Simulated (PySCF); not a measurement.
A species of formula C4H9NO has this rotational fingerprint, computed with PBE0-D3(BJ)/def2-SVP geometry optimisation, gas phase in PySCF:

```
Rotational constants : A = 4932, B = 4648, C = 2706 MHz
Dipole components    : |μa| = 0.37 D, |μb| = 0.00 D, |μc| = 1.20 D
Inertial defect      : -24.43 u·Å²
κ                    : 0.74
```

Question: Which structure is it? (One computed conformer of each.)
A. `[CH3:1][CH2:2][N:3]([CH3:4])[CH:5]=[O:6]` with C1–C2–N3–C4 80°, C2–N3–C5–O6 0° (methyl ethyl formamide)
B. `[CH3:1][CH2:2][CH2:3][C:4]([NH2:5])=[O:6]` with C1–C2–C3–C4 -176°, C2–C3–C4–N5 -171°
C. `[CH3:1][CH2:2][CH2:3][NH:4][CH:5]=[O:6]` with C1–C2–C3–N4 -62°, C2–C3–N4–C5 -79°, C3–N4–C5–O6 -1°
D. `[CH3:1][CH2:2][C:3](=[O:4])[NH:5][CH3:6]` with C1–C2–C3–O4 -8°, C2–C3–N5–C6 179°
E. `[CH3:1][CH2:2][NH:3][C:4]([CH3:5])=[O:6]` with C1–C2–N3–C4 99°, C2–N3–C4–C5 -175° (N-ethylacetamide)
F. `[CH2:1]1[CH2:2][O:3][CH2:4][CH2:5][NH:6]1` with N6–C1–C2–O3 -54°, C1–C2–O3–C4 57°, C2–O3–C4–C5 -58°, O3–C4–C5–N6 54°

Answer: F. It is C1COCCN1, an asymmetric top, point group Cs. The candidates at the same level (rigid rotor, commonest isotopes):

| SMILES | A (MHz) | B (MHz) | C (MHz) | μa (D) | μb (D) | μc (D) | Δ (u·Å²) | point group | rotor |
| --- | --- | --- | --- | --- | --- | --- | --- | --- | --- |
| C1COCCN1 | 4932 | 4648 | 2706 | 0.37 | 0.00 | 1.20 | -24.43 | Cs | asymmetric top |
| CCC(=O)NC | 9364 | 2075 | 1757 | 1.01 | 3.51 | 0.02 | -9.92 | near Cs | near-prolate asymmetric top |
| CCCC(N)=O | 8817 | 1845 | 1573 | 0.43 | 3.58 | 0.05 | -9.92 | – | near-prolate asymmetric top |
| CCN(C)C=O | 4380 | 3190 | 2079 | 2.63 | 2.68 | 0.02 | -30.71 | C1 | asymmetric top |
| CCCNC=O | 6836 | 2052 | 1984 | 2.12 | 2.97 | 0.29 | -65.53 | C1 | near-prolate asymmetric top |
| CCNC(C)=O | 7396 | 2100 | 1873 | 0.91 | 3.49 | 0.10 | -39.08 | C1 | near-prolate asymmetric top |

`CCNC(C)=O` has B 55 % too low; `CCCC(N)=O` has A 79 % too high; `CCCNC=O` has B 56 % too low; `CCN(C)C=O` has B 31 % too low; `CCC(=O)NC` has A 90 % too high. In the right answer the mirror of this Cs structure is the ac plane, so μb vanishes by symmetry. No structure here is proved a minimum.

Time and hardware: 6 timed runs behind this (PBE0-D3(BJ)/def2-SVP geometry optimisation; inputs of 15 atoms) took 40 to 95 s of wall time each (median 48 s), on one thread of various Arm Neoverse and Intel Xeon processors (where recorded). Some hosts were shared, so the times are rough.
